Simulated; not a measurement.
Gas-phase enthalpy of formation at 298 K, by the atomisation route, of CCCC=O (SMILES; C4H8O). Each molecule is optimised on its own at B3LYP-D3(BJ)/def2-TZVP, one conformer each, not searched for the lowest. Correlated levels leave the core frozen unless marked. Open shells are spin-unrestricted. No spin-orbit coupling. Non-relativistic. Basis-set limits of correlation are two-point, X^-3; Hartree-Fock from the larger set. The bracket is a focal-point correction in the basis named. Thermal terms are rigid-rotor harmonic-oscillator values from B3LYP-D3(BJ) frequencies at 298.15 K and 1 atm. 1 Eh = 627.5095 kcal/mol.

| species | count | E, RI-MP2/CBS(cc-pVTZ,cc-pVQZ)+[CCSD(T)-MP2]/cc-pVTZ (Eh) | E, PBE/def2-TZVPD (Eh) | measured ΔHf at 0 K (kcal/mol) | H(298) - H(0) of the element (kcal/mol) |
|---|---|---|---|---|---|
| CCCC=O | 1 | -232.18638 | -232.24743 | - | - |
| C atom | 4 | -37.79136 | -37.79605 | 169.98 | 0.25 |
| H atom | 8 | -0.49995 | -0.49962 | 51.63 | 1.01 |
| O atom | 1 | -75.00444 | -75.01069 | 58.99 | 1.04 |

Molecule: zero-point energy 70.63, H(298) - H(0) 4.52 kcal/mol. The route leaves out scalar relativity and anharmonic zero-point terms, the atoms' spin-orbit terms, and in the frozen-core level the core correlation. Atomic data: G2/97 table in ASE.

Measured: -48.9 kcal/mol (CRC Handbook, as tabulated in the package chemicals). This is an older compilation, not checked against later work.

Work out De, D0 and ΔHf at 0 and 298 K at both levels, and their errors against the measured value.


The atoms' values sum to 1151.95 (0 K) and 10.12 (thermal), in kcal/mol.
- RI-MP2/CBS(cc-pVTZ,cc-pVQZ)+[CCSD(T)-MP2]/cc-pVTZ: De = 1265.62; D0 = 1265.62 - 70.63 = 1194.99; ΔHf(0 K) = 1151.95 - 1194.99 = -43.04; ΔHf(298 K) = -43.04 + 4.52 - 10.12 = -48.64; error +0.3.
- PBE/def2-TZVPD: De = 1289.90; D0 = 1289.90 - 70.63 = 1219.27; ΔHf(0 K) = 1151.95 - 1219.27 = -67.32; ΔHf(298 K) = -67.32 + 4.52 - 10.12 = -72.92; error -24.0.
